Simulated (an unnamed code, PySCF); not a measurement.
**Smallest direct gap on the k points sampled of zinc-blende BP at several levels of theory**

No measured gap is used here.

```json
[
 {"level (code)": "LDA (unnamed code)", "value (eV)": "3.38", "cell (Å³/atom)": "11.68"},
 {"level (code)": "PBE (unnamed code)", "value (eV)": "3.40", "cell (Å³/atom)": "11.68"},
 {"level (code)": "PBEsol-D3(BJ) (unnamed code)", "value (eV)": "3.41", "cell (Å³/atom)": "11.30"},
 {"level (code)": "r²SCAN0 (unnamed code)", "value (eV)": "(withheld)", "cell (Å³/atom)": "11.68"},
 {"level (code)": "G0W0@Hartree–Fock (PySCF)", "value (eV)": "6.04 ± 0.04", "cell (Å³/atom)": "11.68"}
]
```

Task: Complete the blanks.

Result: 
- r²SCAN0 (unnamed code), value (eV): 5.08

At these levels the smallest gap is indirect and lower: LDA 1.18, PBE 1.24, PBEsol-D3(BJ) 1.08, r²SCAN0 2.73, G0W0@Hartree–Fock 3.32 eV. Computed values are for a static lattice.  A ± on a computed value is a rough bar: the spread of its extrapolation, a floor set from checks against published values, or a statistical error. Values are at the measured cell; PBEsol-D3(BJ) at the level's own relaxed cell. K meshes differ between the levels. The unnamed code's density-functional and Hartree–Fock values are scalar-relativistic unless marked +SOC, with PAW data made under PBE.
